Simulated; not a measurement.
# Molecular dynamics of ClH₄NSi

input.yaml

```yaml
crystal:
  periodic: [false, false, false]
  atoms:
    - { symbol: Si, position_ang: [0.050232, 0.000131, -0.02889] }
    - { symbol: Cl, position_ang: [0.02212, -0.001362, 2.075815] }
    - { symbol: "N", position_ang: [1.615876, 0.000223, -0.764191] }
    - { symbol: H, position_ang: [2.197576, -0.838997, -0.689183] }
    - { symbol: H, position_ang: [2.198336, 0.838769, -0.687555] }
    - { symbol: H, position_ang: [-0.655328, 1.249143, -0.458868] }
    - { symbol: H, position_ang: [-0.655912, -1.247907, -0.460729] }
basis:
  gaussian: { orbitals: def2-SVP }
hamiltonian:
  xc: pbe
md:
  timestep: 0.5
  n_steps: 250
  ensemble: nve
  temperature: 500.0
  initial_velocities: maxwell_boltzmann
  seed: 423181
```

Run as:

```bash
$ dft run input.yaml --threads 1 --pin off --max-ram 2048MiB --backend cpu --events-out ev --progress --plain --runs-dir out
```

It starts from a relaxed structure.

Output, in part (one step line in 3, the closing report, with atoms numbered from 0):

```
md step     0: t =     0.00 fs  T =   500.0 K  F+E_penalty+E_count = -21938.58739261 eV  E_kin = 0.323150 eV  conserved = -21938.26424262 eV  (24 SCF iters)
md step     3: t =     1.50 fs  T =   422.7 K  F+E_penalty+E_count = -21938.53641196 eV  E_kin = 0.273219 eV  conserved = -21938.26319338 eV  (26 SCF iters)
md step     6: t =     3.00 fs  T =   354.1 K  F+E_penalty+E_count = -21938.49186050 eV  E_kin = 0.228832 eV  conserved = -21938.26302804 eV  (27 SCF iters)
md step     9: t =     4.50 fs  T =   333.7 K  F+E_penalty+E_count = -21938.47938454 eV  E_kin = 0.215693 eV  conserved = -21938.26369158 eV  (27 SCF iters)
md step    12: t =     6.00 fs  T =   263.8 K  F+E_penalty+E_count = -21938.43348843 eV  E_kin = 0.170467 eV  conserved = -21938.26302183 eV  (27 SCF iters)
md step    15: t =     7.50 fs  T =   245.0 K  F+E_penalty+E_count = -21938.42134355 eV  E_kin = 0.158369 eV  conserved = -21938.26297505 eV  (27 SCF iters)
md step    18: t =     9.00 fs  T =   283.3 K  F+E_penalty+E_count = -21938.44692674 eV  E_kin = 0.183108 eV  conserved = -21938.26381868 eV  (27 SCF iters)
md step    21: t =    10.50 fs  T =   235.9 K  F+E_penalty+E_count = -21938.41600451 eV  E_kin = 0.152479 eV  conserved = -21938.26352567 eV  (27 SCF iters)
md step    24: t =    12.00 fs  T =   159.3 K  F+E_penalty+E_count = -21938.36563591 eV  E_kin = 0.102926 eV  conserved = -21938.26271024 eV  (27 SCF iters)
md step    27: t =    13.50 fs  T =   174.4 K  F+E_penalty+E_count = -21938.37636540 eV  E_kin = 0.112707 eV  conserved = -21938.26365836 eV  (27 SCF iters)
md step    30: t =    15.00 fs  T =   144.3 K  F+E_penalty+E_count = -21938.35676083 eV  E_kin = 0.093289 eV  conserved = -21938.26347231 eV  (27 SCF iters)
md step    33: t =    16.50 fs  T =    87.5 K  F+E_penalty+E_count = -21938.31931252 eV  E_kin = 0.056543 eV  conserved = -21938.26276905 eV  (28 SCF iters)
md step    36: t =    18.00 fs  T =   124.6 K  F+E_penalty+E_count = -21938.34370228 eV  E_kin = 0.080539 eV  conserved = -21938.26316359 eV  (28 SCF iters)
md step    39: t =    19.50 fs  T =   187.9 K  F+E_penalty+E_count = -21938.38512991 eV  E_kin = 0.121429 eV  conserved = -21938.26370119 eV  (27 SCF iters)
md step    42: t =    21.00 fs  T =   197.6 K  F+E_penalty+E_count = -21938.39070141 eV  E_kin = 0.127731 eV  conserved = -21938.26297016 eV  (27 SCF iters)
md step    45: t =    22.50 fs  T =   255.1 K  F+E_penalty+E_count = -21938.42836919 eV  E_kin = 0.164871 eV  conserved = -21938.26349830 eV  (27 SCF iters)
md step    48: t =    24.00 fs  T =   279.0 K  F+E_penalty+E_count = -21938.44425384 eV  E_kin = 0.180333 eV  conserved = -21938.26392103 eV  (27 SCF iters)
md step    51: t =    25.50 fs  T =   202.7 K  F+E_penalty+E_count = -21938.39389286 eV  E_kin = 0.130993 eV  conserved = -21938.26290031 eV  (28 SCF iters)
md step    54: t =    27.00 fs  T =   199.0 K  F+E_penalty+E_count = -21938.39135352 eV  E_kin = 0.128591 eV  conserved = -21938.26276259 eV  (27 SCF iters)
md step    57: t =    28.50 fs  T =   293.8 K  F+E_penalty+E_count = -21938.45357266 eV  E_kin = 0.189863 eV  conserved = -21938.26370943 eV  (26 SCF iters)
md step    60: t =    30.00 fs  T =   331.8 K  F+E_penalty+E_count = -21938.47786554 eV  E_kin = 0.214457 eV  conserved = -21938.26340890 eV  (27 SCF iters)
md step    63: t =    31.50 fs  T =   353.9 K  F+E_penalty+E_count = -21938.49185690 eV  E_kin = 0.228728 eV  conserved = -21938.26312852 eV  (27 SCF iters)
md step    66: t =    33.00 fs  T =   390.8 K  F+E_penalty+E_count = -21938.51658995 eV  E_kin = 0.252591 eV  conserved = -21938.26399875 eV  (27 SCF iters)
md step    69: t =    34.50 fs  T =   319.3 K  F+E_penalty+E_count = -21938.46964690 eV  E_kin = 0.206376 eV  conserved = -21938.26327083 eV  (27 SCF iters)
md step    72: t =    36.00 fs  T =   256.0 K  F+E_penalty+E_count = -21938.42821214 eV  E_kin = 0.165432 eV  conserved = -21938.26277978 eV  (27 SCF iters)
md step    75: t =    37.50 fs  T =   287.8 K  F+E_penalty+E_count = -21938.44962588 eV  E_kin = 0.186001 eV  conserved = -21938.26362446 eV  (27 SCF iters)
md step    78: t =    39.00 fs  T =   269.7 K  F+E_penalty+E_count = -21938.43804974 eV  E_kin = 0.174283 eV  conserved = -21938.26376721 eV  (27 SCF iters)
md step    81: t =    40.50 fs  T =   193.0 K  F+E_penalty+E_count = -21938.38736014 eV  E_kin = 0.124741 eV  conserved = -21938.26261876 eV  (27 SCF iters)
md step    84: t =    42.00 fs  T =   224.4 K  F+E_penalty+E_count = -21938.40863950 eV  E_kin = 0.145047 eV  conserved = -21938.26359261 eV  (27 SCF iters)
md step    87: t =    43.50 fs  T =   227.0 K  F+E_penalty+E_count = -21938.41039327 eV  E_kin = 0.146685 eV  conserved = -21938.26370870 eV  (27 SCF iters)
md step    90: t =    45.00 fs  T =   167.0 K  F+E_penalty+E_count = -21938.37090024 eV  E_kin = 0.107948 eV  conserved = -21938.26295232 eV  (27 SCF iters)
md step    93: t =    46.50 fs  T =   169.2 K  F+E_penalty+E_count = -21938.37272199 eV  E_kin = 0.109373 eV  conserved = -21938.26334882 eV  (28 SCF iters)
md step    96: t =    48.00 fs  T =   165.2 K  F+E_penalty+E_count = -21938.37066890 eV  E_kin = 0.106780 eV  conserved = -21938.26388863 eV  (27 SCF iters)
md step    99: t =    49.50 fs  T =    88.4 K  F+E_penalty+E_count = -21938.31972909 eV  E_kin = 0.057130 eV  conserved = -21938.26259928 eV  (27 SCF iters)
md step   102: t =    51.00 fs  T =   139.5 K  F+E_penalty+E_count = -21938.35326673 eV  E_kin = 0.090190 eV  conserved = -21938.26307691 eV  (28 SCF iters)
md step   105: t =    52.50 fs  T =   246.8 K  F+E_penalty+E_count = -21938.42353096 eV  E_kin = 0.159503 eV  conserved = -21938.26402844 eV  (27 SCF iters)
md step   108: t =    54.00 fs  T =   245.2 K  F+E_penalty+E_count = -21938.42162626 eV  E_kin = 0.158447 eV  conserved = -21938.26317944 eV  (27 SCF iters)
md step   111: t =    55.50 fs  T =   263.4 K  F+E_penalty+E_count = -21938.43330379 eV  E_kin = 0.170232 eV  conserved = -21938.26307158 eV  (27 SCF iters)
md step   114: t =    57.00 fs  T =   321.9 K  F+E_penalty+E_count = -21938.47195922 eV  E_kin = 0.208059 eV  conserved = -21938.26390055 eV  (27 SCF iters)
md step   117: t =    58.50 fs  T =   290.5 K  F+E_penalty+E_count = -21938.45103128 eV  E_kin = 0.187737 eV  conserved = -21938.26329380 eV  (27 SCF iters)
md step   120: t =    60.00 fs  T =   271.3 K  F+E_penalty+E_count = -21938.43816055 eV  E_kin = 0.175316 eV  conserved = -21938.26284444 eV  (27 SCF iters)
md step   123: t =    61.50 fs  T =   325.0 K  F+E_penalty+E_count = -21938.47399828 eV  E_kin = 0.210032 eV  conserved = -21938.26396634 eV  (27 SCF iters)
md step   126: t =    63.00 fs  T =   286.1 K  F+E_penalty+E_count = -21938.44819773 eV  E_kin = 0.184925 eV  conserved = -21938.26327255 eV  (27 SCF iters)
md step   129: t =    64.50 fs  T =   257.5 K  F+E_penalty+E_count = -21938.42915541 eV  E_kin = 0.166435 eV  conserved = -21938.26272049 eV  (27 SCF iters)
md step   132: t =    66.00 fs  T =   335.4 K  F+E_penalty+E_count = -21938.48038842 eV  E_kin = 0.216760 eV  conserved = -21938.26362852 eV  (27 SCF iters)
md step   135: t =    67.50 fs  T =   361.1 K  F+E_penalty+E_count = -21938.49730447 eV  E_kin = 0.233379 eV  conserved = -21938.26392554 eV  (25 SCF iters)
md step   138: t =    69.00 fs  T =   291.2 K  F+E_penalty+E_count = -21938.45111537 eV  E_kin = 0.188220 eV  conserved = -21938.26289553 eV  (27 SCF iters)
md step   141: t =    70.50 fs  T =   272.4 K  F+E_penalty+E_count = -21938.43966035 eV  E_kin = 0.176026 eV  conserved = -21938.26363430 eV  (26 SCF iters)
md step   144: t =    72.00 fs  T =   215.9 K  F+E_penalty+E_count = -21938.40294594 eV  E_kin = 0.139563 eV  conserved = -21938.26338294 eV  (27 SCF iters)
md step   147: t =    73.50 fs  T =   158.5 K  F+E_penalty+E_count = -21938.36510572 eV  E_kin = 0.102467 eV  conserved = -21938.26263866 eV  (27 SCF iters)
md step   150: t =    75.00 fs  T =   222.8 K  F+E_penalty+E_count = -21938.40734391 eV  E_kin = 0.143991 eV  conserved = -21938.26335338 eV  (28 SCF iters)
md step   153: t =    76.50 fs  T =   280.8 K  F+E_penalty+E_count = -21938.44552634 eV  E_kin = 0.181496 eV  conserved = -21938.26403049 eV  (27 SCF iters)
md step   156: t =    78.00 fs  T =   225.5 K  F+E_penalty+E_count = -21938.40874280 eV  E_kin = 0.145771 eV  conserved = -21938.26297153 eV  (27 SCF iters)
md step   159: t =    79.50 fs  T =   211.9 K  F+E_penalty+E_count = -21938.40023795 eV  E_kin = 0.136932 eV  conserved = -21938.26330637 eV  (27 SCF iters)
md step   162: t =    81.00 fs  T =   203.6 K  F+E_penalty+E_count = -21938.39524297 eV  E_kin = 0.131592 eV  conserved = -21938.26365130 eV  (27 SCF iters)
md step   165: t =    82.50 fs  T =   146.0 K  F+E_penalty+E_count = -21938.35723735 eV  E_kin = 0.094373 eV  conserved = -21938.26286472 eV  (27 SCF iters)
md step   168: t =    84.00 fs  T =   166.3 K  F+E_penalty+E_count = -21938.37050937 eV  E_kin = 0.107499 eV  conserved = -21938.26301033 eV  (27 SCF iters)
md step   171: t =    85.50 fs  T =   238.5 K  F+E_penalty+E_count = -21938.41792517 eV  E_kin = 0.154132 eV  conserved = -21938.26379269 eV  (27 SCF iters)
md step   174: t =    87.00 fs  T =   238.2 K  F+E_penalty+E_count = -21938.41710156 eV  E_kin = 0.153962 eV  conserved = -21938.26313956 eV  (27 SCF iters)
md step   177: t =    88.50 fs  T =   268.3 K  F+E_penalty+E_count = -21938.43636803 eV  E_kin = 0.173394 eV  conserved = -21938.26297390 eV  (27 SCF iters)
md step   180: t =    90.00 fs  T =   346.7 K  F+E_penalty+E_count = -21938.48806875 eV  E_kin = 0.224060 eV  conserved = -21938.26400888 eV  (27 SCF iters)
md step   183: t =    91.50 fs  T =   312.5 K  F+E_penalty+E_count = -21938.46538565 eV  E_kin = 0.201978 eV  conserved = -21938.26340804 eV  (27 SCF iters)
md step   186: t =    93.00 fs  T =   255.9 K  F+E_penalty+E_count = -21938.42823851 eV  E_kin = 0.165391 eV  conserved = -21938.26284705 eV  (27 SCF iters)
md step   189: t =    94.50 fs  T =   278.3 K  F+E_penalty+E_count = -21938.44329402 eV  E_kin = 0.179857 eV  conserved = -21938.26343718 eV  (27 SCF iters)
md step   192: t =    96.00 fs  T =   285.0 K  F+E_penalty+E_count = -21938.44772313 eV  E_kin = 0.184190 eV  conserved = -21938.26353271 eV  (27 SCF iters)
md step   195: t =    97.50 fs  T =   272.7 K  F+E_penalty+E_count = -21938.43904729 eV  E_kin = 0.176256 eV  conserved = -21938.26279144 eV  (27 SCF iters)
md step   198: t =    99.00 fs  T =   338.6 K  F+E_penalty+E_count = -21938.48271910 eV  E_kin = 0.218868 eV  conserved = -21938.26385153 eV  (27 SCF iters)
md step   201: t =   100.50 fs  T =   320.1 K  F+E_penalty+E_count = -21938.47076922 eV  E_kin = 0.206893 eV  conserved = -21938.26387603 eV  (27 SCF iters)
md step   204: t =   102.00 fs  T =   203.5 K  F+E_penalty+E_count = -21938.39440319 eV  E_kin = 0.131550 eV  conserved = -21938.26285320 eV  (27 SCF iters)
md step   207: t =   103.50 fs  T =   167.5 K  F+E_penalty+E_count = -21938.37125571 eV  E_kin = 0.108261 eV  conserved = -21938.26299437 eV  (27 SCF iters)
md step   210: t =   105.00 fs  T =   189.9 K  F+E_penalty+E_count = -21938.38652013 eV  E_kin = 0.122712 eV  conserved = -21938.26380766 eV  (27 SCF iters)
md step   213: t =   106.50 fs  T =   146.5 K  F+E_penalty+E_count = -21938.35771154 eV  E_kin = 0.094673 eV  conserved = -21938.26303846 eV  (26 SCF iters)
md step   216: t =   108.00 fs  T =   156.6 K  F+E_penalty+E_count = -21938.36419861 eV  E_kin = 0.101184 eV  conserved = -21938.26301481 eV  (27 SCF iters)
md step   219: t =   109.50 fs  T =   219.4 K  F+E_penalty+E_count = -21938.40574201 eV  E_kin = 0.141793 eV  conserved = -21938.26394885 eV  (27 SCF iters)
md step   222: t =   111.00 fs  T =   190.2 K  F+E_penalty+E_count = -21938.38610868 eV  E_kin = 0.122922 eV  conserved = -21938.26318634 eV  (28 SCF iters)
md step   225: t =   112.50 fs  T =   186.5 K  F+E_penalty+E_count = -21938.38342366 eV  E_kin = 0.120556 eV  conserved = -21938.26286727 eV  (27 SCF iters)
md step   228: t =   114.00 fs  T =   263.4 K  F+E_penalty+E_count = -21938.43406737 eV  E_kin = 0.170265 eV  conserved = -21938.26380248 eV  (27 SCF iters)
md step   231: t =   115.50 fs  T =   262.1 K  F+E_penalty+E_count = -21938.43311592 eV  E_kin = 0.169406 eV  conserved = -21938.26371016 eV  (27 SCF iters)
md step   234: t =   117.00 fs  T =   215.7 K  F+E_penalty+E_count = -21938.40189382 eV  E_kin = 0.139403 eV  conserved = -21938.26249104 eV  (27 SCF iters)
md step   237: t =   118.50 fs  T =   304.1 K  F+E_penalty+E_count = -21938.46021000 eV  E_kin = 0.196550 eV  conserved = -21938.26365970 eV  (27 SCF iters)
md step   240: t =   120.00 fs  T =   359.3 K  F+E_penalty+E_count = -21938.49602230 eV  E_kin = 0.232244 eV  conserved = -21938.26377844 eV  (27 SCF iters)
md step   243: t =   121.50 fs  T =   342.0 K  F+E_penalty+E_count = -21938.48410028 eV  E_kin = 0.221053 eV  conserved = -21938.26304706 eV  (27 SCF iters)
md step   246: t =   123.00 fs  T =   372.4 K  F+E_penalty+E_count = -21938.50413398 eV  E_kin = 0.240664 eV  conserved = -21938.26347008 eV  (27 SCF iters)
md step   249: t =   124.50 fs  T =   375.2 K  F+E_penalty+E_count = -21938.50648597 eV  E_kin = 0.242466 eV  conserved = -21938.26401966 eV  (27 SCF iters)
md step   250: t =   125.00 fs  T =   347.3 K  F+E_penalty+E_count = -21938.48818702 eV  E_kin = 0.224440 eV  conserved = -21938.26374688 eV  (26 SCF iters)
Total energy: -21938.48821734 eV, -806.2245715459 hartree
Atom 0 at     0.062314     0.006145    -0.025298 Å, force    -0.370934    -1.050351    -0.366411 eV/Å
Atom 1 at     0.015030    -0.005814     2.083246 Å, force    -0.001305    -0.090683    -0.169238 eV/Å
Atom 2 at     1.619382    -0.009691    -0.766843 Å, force    -1.185075     0.278490     0.121309 eV/Å
Atom 3 at     2.232824    -0.807770    -0.745443 Å, force     0.560053    -0.283527     0.019978 eV/Å
Atom 4 at     2.035722     0.905745    -0.841192 Å, force     0.782493     0.301475    -0.085408 eV/Å
Atom 5 at    -0.621966     1.246175    -0.444822 Å, force    -0.081167     0.382644    -0.073545 eV/Å
Atom 6 at    -0.697906    -1.216400    -0.589426 Å, force     0.295936     0.461951     0.553315 eV/Å
Dipole moment:     0.340826     0.038250    -0.290799 e Å
```

The run went to its last step. The conserved energy stayed within 0.27 meV per atom of its start (net change 0.071 meV per atom), so the integration is sound. Over the second half the temperature averaged 0.51 of the 500 K drawn at the start: a run that starts near a minimum puts about half its kinetic energy into the potential. A run of 0.12 ps of so small a system gives no equilibrium averages.

The same pairs are bonded in the first frame and the last. Pairs count as bonded within 1.25 times the sum of covalent radii (0.12 Å more for H–H).

Last frame:

```xyz
7
Properties=species:S:1:pos:R:3
Si 0.062 0.006 -0.025
Cl 0.015 -0.006 2.083
N 1.619 -0.010 -0.767
H 2.233 -0.808 -0.745
H 2.036 0.906 -0.841
H -0.622 1.246 -0.445
H -0.698 -1.216 -0.589
```

Time of the run: 6.5 min on 1 thread of Arm Neoverse V1, on a shared host, peak memory 0.12 GiB.
